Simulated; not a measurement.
The input, for the program:

```yaml
crystal:
  periodic: [false, false, false]
  atoms:
    - {symbol: Cl, position_ang: [-0.859981, 0.000000, 0.000000]}
    - {symbol: H, position_ang: [0.699019, 0.000000, 0.000000]}
    - {symbol: B, position_ang: [2.242019, 0.000000, 0.000000]}
    - {symbol: H, position_ang: [2.751092, 0.000000, 1.077008]}
    - {symbol: H, position_ang: [2.751092, 0.000000, -1.077008]}
basis:
  gaussian: {orbitals: cc-pVDZ}
magnetization: {spin_polarized: true, initial_magnetization: 1}
hamiltonian: {xc: {name: B3LYP}}
correlation: {method: ccsd_t, electrons: outside_noble_gas}
scf: {omitted_lower_state_checks: [cluster_reference]}
```

```sh
$ dft run in.yaml --threads 1 --pin off --events-out ev --progress --plain --max-ram 2393MiB
```

The program prints:

```
these checks for a lower state are left out or cut short: cluster_reference
456 factors; integrals over basis functions are off by at most 1.7e-3 eV
mean field evaluation 1: about -13245.1814 eV, gradient 7.7e0 eV
mean field evaluation 2: about -13245.2515 eV, gradient 7.6e0 eV
mean field evaluation 4: about -13245.6393 eV, gradient 1.4e0 eV
mean field evaluation 8: about -13245.6543 eV, gradient 2.4e-2 eV
mean field evaluation 16: about -13245.6543 eV, gradient 2.2e-6 eV
mean field -13245.65432350 eV, -486.7688181616 hartree, gradient 2.3e-6 eV, S^2 0.755102; 0 other end points of the search recorded, 0 dependent functions left out
6 core orbitals not correlated: weight in the atoms' cores, before any rotation towards them, 1.000 or more for the frozen orbitals, at most 0.000 for the correlated occupied ones
reference -13219.84495150 eV, -485.8203412350 hartree; 7, 6 occupied and 34, 35 virtual orbitals, 456 factors
second order -6.24771936 eV of doubles, -0.16759720 eV of singles
cycle   1  -7.02476079 eV  change   -6.1e-1 eV  update   5.6e-2
cycle   2  -7.20648378 eV  change   -1.8e-1 eV  update   1.9e-2
cycle   3  -7.25199105 eV  change   -4.6e-2 eV  update   8.1e-3
cycle   4  -7.25399889 eV  change   -2.0e-3 eV  update   2.7e-3
cycle   5  -7.25386661 eV  change    1.3e-4 eV  update   1.1e-3
cycle   6  -7.25382878 eV  change    3.8e-5 eV  update   4.6e-4
cycle   7  -7.25383088 eV  change   -2.1e-6 eV  update   1.8e-4
cycle   8  -7.25387823 eV  change   -4.7e-5 eV  update   8.9e-5
cycle   9  -7.25389541 eV  change   -1.7e-5 eV  update   3.6e-5
cycle  10  -7.25388895 eV  change    6.5e-6 eV  update   1.0e-5
perturbative correction -0.14105414 eV, -0.0051836439 hartree
Total energy: -13227.23989459 eV, -486.0921003809 hartree
Checks for a lower state left out: cluster_reference
```

Ran on 1 thread of Intel Xeon Platinum 8375C, shared host: 2.3 s wall, 0.17 GiB peak host memory.
